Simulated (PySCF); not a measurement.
What a substituent does to the next bond (C–C, aromatic).

Pairs of molecules that differ by one hydrogen replaced, both optimised with PBE0-D3(BJ)/def2-SVP (PySCF, gas phase, one conformer each). The bond listed joins the atom that bears the new group to the rest; where it has several such bonds, their mean is given. No structure here is proved a minimum.

```
group     parent       product  bond in the parent (Å)  in the product (Å)  change (Å)
    F   c1ccccc1     Fc1ccccc1                   1.395               1.390      -0.005
    F  Cc1ccccc1    Cc1ccccc1F                   1.397               1.392      -0.005
    F  Fc1ccccc1  Fc1ccc(F)cc1                   1.395               1.390      -0.005
    F  Cc1ccccc1  Cc1ccc(F)cc1                   1.394               1.389      -0.005
  CH3  Fc1ccccc1  Cc1ccc(F)cc1                   1.395               1.400      +0.005
  CH3   c1ccccc1     Cc1ccccc1                   1.395               1.400      +0.005
  CH3  Fc1ccccc1    Cc1ccccc1F                   1.392               1.398      +0.006
   Br   c1ccncc1    Brc1ccncc1                   1.393               1.392      -0.001
   Br    c1ccsc1     Brc1cccs1                   1.370               1.370       0.000
   Br  Fc1ccccc1   Fc1ccccc1Br                   1.392               1.395      +0.003
  CHO   c1ccncc1   O=Cc1ccncc1                   1.393               1.396      +0.003
  CHO    c1ccoc1    O=Cc1ccoc1                   1.397               1.404      +0.007
  CHO    c1ccsc1    O=Cc1ccsc1                   1.397               1.404      +0.007
ethyl    c1ccoc1     CCc1ccco1                   1.363               1.366      +0.003
ethyl   c1ccccc1    CCc1ccccc1                   1.395               1.400      +0.005
ethyl   c1ccncc1    CCc1ccccn1                   1.395               1.401      +0.006
```

Problem. Order the groups by their mean effect on this bond.

Solution. F -0.005 Å (standard deviation 0.000, 4 pairs); Br +0.001 Å (standard deviation 0.002, 3 pairs); ethyl +0.005 Å (standard deviation 0.002, 3 pairs); CH3 +0.005 Å (standard deviation 0.001, 3 pairs); CHO +0.006 Å (standard deviation 0.002, 3 pairs).

Problem. In `[cH:1]1[cH:2][cH:3][n:4][cH:5][cH:6]1` the bonds C1–C2 and C2–C3 average 1.394 Å. What should be found in `[F:1][c:2]1[cH:3][cH:4][cH:5][n:6][cH:7]1` for C2–C3 and C2–C7, if F acts as in the table?

Solution. 1.394 − 0.005 = 1.389 Å. The calculation gives 1.390 Å, a miss of -0.001 Å, within the scatter of the table (twice its standard deviation, 0.002 Å at least).

Problem. In `[cH:1]1[cH:2][cH:3][s:4][cH:5]1` the bond C2–C3 is 1.370 Å. What should be found in `[CH3:1][c:2]1[cH:3][cH:4][cH:5][s:6]1` for C2–C3, if CH3 acts as in the table?

Solution. 1.370 + 0.005 = 1.375 Å. The calculation gives 1.373 Å, a miss of +0.002 Å, within the scatter of the table (twice its standard deviation, 0.002 Å at least).

Problem. In `[F:1][c:2]1[cH:3][cH:4][cH:5][cH:6][cH:7]1` the bonds C5–C6 and C6–C7 average 1.394 Å. What should be found in `[F:1][c:2]1[cH:3][cH:4][cH:5][c:6]([Br:7])[cH:8]1` for C5–C6 and C6–C8, if Br acts as in the table?

Solution. 1.394 + 0.001 = 1.395 Å. The calculation gives 1.394 Å, a miss of +0.001 Å, within the scatter of the table (twice its standard deviation, 0.002 Å at least).

Problem. In `[cH:1]1[cH:2][cH:3][o:4][cH:5]1` the bond C2–C3 is 1.363 Å. What should be found in `[O:1]=[CH:2][c:3]1[cH:4][cH:5][cH:6][o:7]1` with O1–C2–C3–C4 0° for C3–C4, if CHO acts as in the table?

Solution. 1.363 + 0.006 = 1.369 Å. The calculation gives 1.373 Å, a miss of -0.004 Å, within the scatter of the table (twice its standard deviation, 0.002 Å at least).

Timing: 22 timed runs behind this (PBE0-D3(BJ)/def2-SVP geometry optimisation; inputs of 9 to 18 atoms) took 13 to 87 s of wall time each (median 43 s), on one thread of Intel Xeon at 2.3 GHz (where recorded). Some hosts were shared with other jobs, which can slow a run.
